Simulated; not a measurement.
C (rhombohedral graphite, reached by relaxing an A7-type start, R-3m, No. 166, 2 atoms in the cell): volume per atom by level of theory

No measured value is used here.

```
level (code)         value (Å³/atom)
-------------------  ---------------
PBE                   11.47
PBEsol                 9.57
PBE-D3(BJ)             8.88
r²SCAN                 9.23
```

The program's density-functional and Hartree–Fock values are scalar-relativistic unless marked +SOC, with PAW data made under PBE.

At each level the buckled layers of the A7 start relaxed to flat graphene layers in ABC stacking. The in-plane lattice constant hardly changes between the levels (2.46 to 2.47 Å), so the volumes differ almost wholly by the spacing of the layers. Plain PBE lacks the dispersion that binds them and leaves them too far apart.

The program is a quantum-chemistry and plane-wave code.
